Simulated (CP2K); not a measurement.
**SCS-MP2/ccGRB-D (density fitting, core potential, ngrids 4, wfc cutoff 150 Ry) run of C4H2 (1,3-butadiyne)**

Aim: the vertical ionisation energy of C4H2 (1,3-butadiyne) at SCS-MP2/ccGRB-D (density fitting, core potential, ngrids 4, wfc cutoff 150 Ry), from 2 runs. 

The calculation is run with CP2K 2026.2.

1 further run of the same task is left out (set aside as unsound or not needed). Runs told in other sessions of the task aren't counted.

## Step 1: The structure to begin with

The species is C4H2 (6 atoms), meant as a singlet with charge 0. SMILES: `C#CC#C`. Geometry: relaxed at PBE0-D4/def2-TZVP.

Bond lengths: C1–C2 1.205 Å, C2–C3 1.364 Å, C3–C4 1.205 Å, C1–H5 1.064 Å, C4–H6 1.064 Å. Angles: C1–C2–C3 180.0°, C2–C3–C4 180.0°, C2–C1–H5 180.0°, C3–C4–H6 180.0°.

## Step 2: The energy at SCS-MP2/ccGRB-D (density fitting, core potential, ngrids 4, wfc cutoff 150 Ry)

File molecule.inp:

```
&GLOBAL
   PROJECT_NAME molecule
   RUN_TYPE ENERGY
   PRINT_LEVEL MEDIUM
&END

&FORCE_EVAL
   METHOD QS
   &DFT
      BASIS_SET_FILE_NAME BASIS_ccGRB_UZH
      POTENTIAL_FILE_NAME POTENTIAL_UZH
      AUTO_BASIS RI_AUX MEDIUM
      CHARGE 0
      MULTIPLICITY 1
      &QS
         METHOD GAPW
         EPS_DEFAULT 1.0E-10
      &END
      ! plane-wave cutoff in Ry
      &MGRID
         CUTOFF 280
         REL_CUTOFF 50
         NGRIDS 4
      &END
      ! no periodic images
      &POISSON
         PERIODIC NONE
         POISSON_SOLVER MULTIPOLE
      &END
      ! SCF settings
      &SCF
         SCF_GUESS ATOMIC
         EPS_SCF 1.0E-06
         MAX_SCF 100
         ADDED_MOS 3
         &DIAGONALIZATION
            ALGORITHM STANDARD
         &END
         &MIXING
            METHOD DIRECT_P_MIXING
            ALPHA 0.4
         &END
      &END
      ! exchange and correlation
      &XC
         &XC_FUNCTIONAL NONE
         &END
         &HF
            FRACTION 1
            &SCREENING
               EPS_SCHWARZ 1.0E-09
               SCREEN_ON_INITIAL_P F
            &END
            &INTERACTION_POTENTIAL
               POTENTIAL_TYPE COULOMB
            &END
            &MEMORY
               MAX_MEMORY 1050
            &END
         &END
         ! correlation from orbitals
         &WF_CORRELATION
            &RI_MP2
            &END
            SCALE_S 1.2
            SCALE_T 0.333333
            MEMORY 900
            &INTEGRALS
               ERI_METHOD GPW
               &WFC_GPW
                  CUTOFF 150
                  REL_CUTOFF 35
               &END
            &END
         &END
      &END
      &PRINT
         &MOMENTS
            PERIODIC F
            REFERENCE COM
            MAX_MOMENT 1
         &END
         &MO ON
            ENERGIES T
            OCCUPATION_NUMBERS T
            NDIGITS 6
            &EACH
               QS_SCF 0
            &END
            ADD_LAST NUMERIC
         &END
         &HIRSHFELD OFF
         &END
      &END
   &END
   ! atoms, cell and kinds
   &SUBSYS
      &CELL
         ABC [angstrom] 11.4 10.4 8.8
         PERIODIC NONE
      &END
      &COORD
         C      7.119080     4.097715     4.974665
         C      6.212910     4.801375     4.607685
         C      5.186860     5.598255     4.192185
         C      4.280790     6.302075     3.825255
         H      7.919830     3.475975     5.298925
         H      3.480170     6.924025     3.501075
      &END
      &KIND C
         BASIS_SET ccGRB-D-q4
         POTENTIAL GTH-PBE0-q4
      &END
      &KIND H
         BASIS_SET ccGRB-D-q1
         POTENTIAL GTH-PBE0-q1
      &END
   &END
&END
```

Launch:

```
OMP_NUM_THREADS=1 cp2k.psmp -i molecule.inp -o molecule.out
```

Standard output, shortened:

```text
CP2K| version string:                                       CP2K version 2026.2
[...]
 GLOBAL| Method name                                                        CP2K
[...]
 GLOBAL| Run type                                                         ENERGY
[...]
 DFT| Spin restricted Kohn-Sham (RKS) calculation                            RKS
 DFT| Multiplicity                                                             1
[...]
 DFT| Charge                                                                   0
[...]
 QS| Method:                                                                GAPW
[...]
 QS| Density cutoff [a.u.]:                                                140.0
[...]
 QS| Relative density cutoff [a.u.]:                                        25.0
[...]
                             - Atoms:                                          6
[...]
                             - Spherical basis functions:                     62
[...]
 Number of electrons:                                                         18
[...]
     1 P_Mix/Diag. 0.40E+00    0.9     0.73107439       -23.1006944832 -2.31E+01
[...]
    12 DIIS/Diag.  0.11E-05    0.3     0.00000061       -23.0255595667 -4.31E-11
  *** SCF run converged in    12 steps ***
[...]
  Overlap energy of the core charge distribution:               0.00003317993703
  Self energy of the core charge distribution:                -55.89039770774908
  Core Hamiltonian energy:                                     16.77959888710833
  Hartree energy:                                              47.62591718155992
  Exchange-correlation energy:                                  0.00000000000000
  Hartree-Fock Exchange energy:                                -6.76112969228572
[...]
                     Mulliken Population Analysis
 #  Atom  Element  Kind  Atomic population                           Net charge
       1     C        1          4.224137                             -0.224137
       2     C        1          3.816846                              0.183154
       3     C        1          3.816845                              0.183155
       4     C        1          4.224137                             -0.224137
       5     H        2          0.959018                              0.040982
       6     H        2          0.959017                              0.040983
 # Total charge                             18.000000                 -0.000000
[...]
  Dipole moment [Debye]
    X=  0.1502298E-03 Y=  0.2381615E-03 Z=  0.9057515E-04  Total=      0.0002958
[...]
 ENERGY| Total FORCE_EVAL ( QS ) energy [hartree]            -23.495661702651848
[...]
```

Run time: 44 s. Hardware: 1 thread of Arm Neoverse V1, shared host; peak memory 0.6 GiB.

## Step 3: The doublet cation

File job.inp:

```
&GLOBAL
   PROJECT job
   RUN_TYPE ENERGY
   PRINT_LEVEL MEDIUM
&END GLOBAL

&FORCE_EVAL
   METHOD QS
   &DFT
      BASIS_SET_FILE_NAME BASIS_ccGRB_UZH
      POTENTIAL_FILE_NAME POTENTIAL_UZH
      AUTO_BASIS RI_AUX MEDIUM
      CHARGE 1
      MULTIPLICITY 2
      SPIN_POLARIZED T
      &QS
         METHOD GAPW
         EPS_DEFAULT 1.0E-10
      &END QS
      &MGRID
         CUTOFF 280
         REL_CUTOFF 50
         NGRIDS 4
      &END MGRID
      &POISSON
         PERIODIC NONE
         POISSON_SOLVER MULTIPOLE
      &END POISSON
      &SCF
         SCF_GUESS ATOMIC
         EPS_SCF 1.0E-06
         MAX_SCF 60
         ADDED_MOS 3
         &DIAGONALIZATION
            ALGORITHM STANDARD
         &END DIAGONALIZATION
         &MIXING
            METHOD DIRECT_P_MIXING
            ALPHA 0.4
         &END MIXING
      &END SCF
      &XC
         &XC_FUNCTIONAL NONE
         &END XC_FUNCTIONAL
         &HF
            FRACTION 1
            &SCREENING
               EPS_SCHWARZ 1.0E-09
               SCREEN_ON_INITIAL_P F
            &END SCREENING
            &INTERACTION_POTENTIAL
               POTENTIAL_TYPE COULOMB
            &END INTERACTION_POTENTIAL
            &MEMORY
               MAX_MEMORY 1050
            &END MEMORY
         &END HF
         &WF_CORRELATION
            &RI_MP2
            &END RI_MP2
            SCALE_S 1.2
            SCALE_T 0.333333
            MEMORY 900
            &INTEGRALS
               ERI_METHOD GPW
               &WFC_GPW
                  CUTOFF 150
                  REL_CUTOFF 35
               &END WFC_GPW
            &END INTEGRALS
         &END WF_CORRELATION
      &END XC
      &PRINT
         &MOMENTS
            PERIODIC F
            REFERENCE COM
            MAX_MOMENT 1
         &END MOMENTS
         &MO ON
            ENERGIES T
            OCCUPATION_NUMBERS T
            NDIGITS 6
            &EACH
               QS_SCF 0
            &END EACH
            ADD_LAST NUMERIC
         &END MO
         &HIRSHFELD OFF
         &END HIRSHFELD
      &END PRINT
   &END DFT
   &SUBSYS
      &CELL
         ABC [angstrom] 11.4 10.4 8.8
         PERIODIC NONE
      &END CELL
      &COORD
         C      7.119080     4.097715     4.974665
         C      6.212910     4.801375     4.607685
         C      5.186860     5.598255     4.192185
         C      4.280790     6.302075     3.825255
         H      7.919830     3.475975     5.298925
         H      3.480170     6.924025     3.501075
      &END COORD
      &KIND C
         BASIS_SET ccGRB-D-q4
         POTENTIAL GTH-PBE0-q4
      &END KIND
      &KIND H
         BASIS_SET ccGRB-D-q1
         POTENTIAL GTH-PBE0-q1
      &END KIND
   &END SUBSYS
&END FORCE_EVAL
```

Launch:

```
OMP_NUM_THREADS=1 cp2k.psmp -i job.inp > job.out 2>&1
```

Standard output, shortened:

```text
CP2K| version string:                                       CP2K version 2026.2
[...]
 GLOBAL| Method name                                                        CP2K
[...]
 GLOBAL| Run type                                                         ENERGY
[...]
 DFT| Spin unrestricted (spin-polarized) Kohn-Sham calculation               UKS
 DFT| Multiplicity                                                             2
[...]
 DFT| Charge                                                                   1
[...]
 QS| Method:                                                                GAPW
[...]
 QS| Density cutoff [a.u.]:                                                140.0
[...]
 QS| Relative density cutoff [a.u.]:                                        25.0
[...]
                             - Atoms:                                          6
[...]
                             - Spherical basis functions:                     62
[...]
 Number of electrons:                                                          9
[...]
     1 P_Mix/Diag. 0.40E+00    1.0     0.37472954       -22.1545303061 -2.22E+01
[...]
    25 DIIS/Diag.  0.75E-06    0.4     0.00000056       -22.6987262904 -1.58E-11
  *** SCF run converged in    25 steps ***
[...]
  Overlap energy of the core charge distribution:               0.00003317993703
  Self energy of the core charge distribution:                -55.89039770774908
  Core Hamiltonian energy:                                     16.49388401932416
  Hartree energy:                                              48.05828568402251
  Exchange-correlation energy:                                  0.00000000000000
  Hartree-Fock Exchange energy:                                -6.50359045021591
[...]
  Ideal and single determinant S**2 :                    0.750000       0.895401
[...]
  Dipole moment [Debye]
    X=  0.1358727E-03 Y=  0.2811350E-03 Z=  0.1114146E-03  Total=      0.0003315
[...]
 ENERGY| Total FORCE_EVAL ( QS ) energy [hartree]            -23.112470165751017
[...]
```

Wall time 53 s (1 thread of Arm Neoverse V1, shared host); peak memory 0.63 GiB.

## Step 4: Results

At SCS-MP2/ccGRB-D (density fitting, core potential, ngrids 4, wfc cutoff 150 Ry):

| quantity | value |
| --- | --- |
| singlet C4H2: total energy | -23.49566 Eh |
| singlet C4H2: dipole moment (of the density that the program reports) | 0.00 D |
| singlet C4H2: HOMO energy (Hartree–Fock orbitals) | -10.10 eV |
| singlet C4H2: LUMO energy (Hartree–Fock orbitals) | 3.08 eV |
| singlet C4H2: HOMO–LUMO gap (Hartree–Fock orbitals) | 13.18 eV |
| singlet C4H2: correlation energy | -470.1 mEh |
| doublet cation: total energy | -23.11247 Eh |
| doublet cation: HOMO energy (Hartree–Fock orbitals) (highest over α and β) | -17.09 eV |
| doublet cation: LUMO energy (Hartree–Fock orbitals) (lowest over α and β) | -7.79 eV |
| doublet cation: correlation energy | -413.7 mEh |
| doublet cation: ⟨S²⟩ of the reference determinant | 0.895 |
| vertical ionisation energy (to the doublet cation) | 10.427 eV |

The vertical ionisation energy comes to 10.43 eV (240 kcal/mol). ⟨S²⟩ (doublet cation) is 0.90 where a pure doublet has 0.75: the reference is spin-contaminated.
